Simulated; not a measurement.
A rate constant, worked out

An elementary step of C2H4Cl2, singlet (C₂H₄Cl₂ (CC(Cl)Cl) → C₂H₃Cl (C=CCl) + HCl; Cl–C, C–H broken or loosened, Cl–H formed or tightened). The start structure is the reactant molecule, and the electronic barrier above it is 2.629 eV by CCSD(T) at an estimated basis limit (MP2 extrapolated from triple and quadruple zeta, plus CCSD(T) − MP2 in triple zeta). Basis: def2-TZVPP and def2-QZVPP; cores frozen in the correlated methods. Extrapolation: Hartree–Fock as exp(−7.88 √X), correlation as X^−2.97. Harmonic wavenumbers at PBE0-D4/def2-TZVP, in cm⁻¹:

Start: 267, 275, 318, 407, 663, 713, 997, 1073, 1112, 1254, 1306, 1406, 1472, 1477, 3065, 3142, 3147, 3165.

Saddle: 1320i, 118, 309, 370, 408, 469, 791, 872, 1042, 1076, 1252, 1279, 1376, 1480, 1690, 3133, 3233, 3250.

**Question.** Work out the transition-state-theory rate constant at 800 K from these numbers alone (harmonic vibrations; rotation, path degeneracy and anharmonicity left out), and the Wigner tunnelling factor. Use 1 cm⁻¹ = 1.2398 × 10⁻⁴ eV and k_B = 8.617 × 10⁻⁵ eV/K.

**Answer.** Zero-point energies, half the sums: start 25259/2 cm⁻¹ = 1.5659 eV; saddle, real modes only, 22148/2 cm⁻¹ = 1.3730 eV.
Barrier with zero-point energy: 2.629 + 1.3730 − 1.5659 = 2.4361 eV.
k_BT = 0.06894 eV, so the barrier is 35.34 k_BT.
Vibrational partition functions from the zero-point level, ln q = −Σ ln(1 − exp(−hν/k_BT)): start 5.018, saddle 5.713.
k = (k_BT/h) exp(ln q‡ − ln q) exp(−E0/k_BT), with log₁₀(k_BT/h in s⁻¹) = 13.22: log₁₀ k = 13.22 + (0.695 − 35.34)/2.3026 = -1.83, so k ≈ 1 × 10^(-2) s⁻¹.
Wigner factor: 1 + (hν‡/k_BT)²/24 = 1 + (2.37)²/24 = 1.23. A change of 1 kcal/mol (0.043 eV) in the barrier would change k by a factor of 1.9 at this temperature.

No T1 diagnostic of these runs exceeds 0.028. The T1 diagnostic is large here, which may signal multireference character or strong orbital relaxation, so CCSD(T) is less sure.

For scale, one of the runs: CCSD(T)/def2-TZVPP, 202 basis functions, launched by `dft run in.yaml --threads 4 --pin off --events-out ev --progress --plain --max-ram 9574MiB`. Time: 28 s of wall clock on 4 CPU threads of a Oxide Virtual Turin-like; the host was shared. Peak host memory: 2.5 GiB.
